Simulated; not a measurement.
Geometry optimisation, RKS PBE/def2-SVP.

Input:

```yaml
crystal:
  periodic: [false, false, false]
  atoms:
    - { symbol: C, position_ang: [-0.02127, 0.93384, -0.24772] }
    - { symbol: C, position_ang: [0.26994, -0.45347, 0.24869] }
    - { symbol: O, position_ang: [1.23482, -0.7857, 0.88094] }
    - { symbol: O, position_ang: [-0.70015, -1.31486, -0.08699] }
    - { symbol: H, position_ang: [-0.7244, 0.89549, -1.07337] }
    - { symbol: H, position_ang: [-0.45979, 1.50645, 0.5676] }
    - { symbol: H, position_ang: [2.15567, -0.61216, 1.20035] }
    - { symbol: H, position_ang: [-0.50288, -2.20027, 0.25679] }
basis:
  gaussian: { orbitals: def2-SVP }
hamiltonian:
  xc: pbe
relax:
  f_tol: 0.02
  max_steps: 50
```

Launched with:

```bash
$ dft run input.yaml --threads 1 --pin off --max-ram 2048MiB --backend cpu --events-out ev --progress --plain --runs-dir out
```

Where does it end, and by what steps?

The run converged. After 9 steps the energy has fallen by 2.916 eV; H6 moved furthest, 0.96 Å.

```
step  energy less start (eV)  largest force component (eV/Å)  accepted
   0                  0.0000                           7.975       yes
   1                 -1.1179                           4.556       yes
   2                 -1.9417                           2.040       yes
   3                 -2.4631                           1.463       yes
   4                 -2.7641                           1.166       yes
   5                 -2.8943                           0.473       yes
   6                 -2.9070                           0.176       yes
   7                 -2.9052                           0.227        no
   8                 -2.9148                           0.047       yes
   9                 -2.9158                           0.006       yes
```

```xyz
8
Properties=species:S:1:pos:R:3
C -0.174 0.794 -0.114
C 0.096 -0.492 0.203
O 1.121 -0.929 0.994
O -0.641 -1.537 -0.235
H -1.024 1.026 -0.764
H 0.445 1.612 0.275
H 1.646 -0.158 1.277
H -0.218 -2.347 0.110
```

Time of the run: 19 s on 1 thread of Arm Neoverse V2, on a shared host, peak memory 0.13 GiB.
